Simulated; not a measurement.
# How the elastic constant C44 of A-type hexagonal La2O3 moves with the method

No measured value is used here.

```csv
level (code),value (GPa),cell (Å³/atom)
LDA,[?],15.54
PBE,55.9,16.64
PBEsol,64.3,15.96
r²SCAN,63.7,16.43
PBE0,63.5,16.34
```

**Question.** Complete the blanks.

**Answer.** 
- LDA, value (GPa): 70.2

Each level is taken at its own relaxed cell. Cutoffs differ between the levels. The program's density-functional and Hartree–Fock values are scalar-relativistic unless marked +SOC, with PAW data made under PBE.
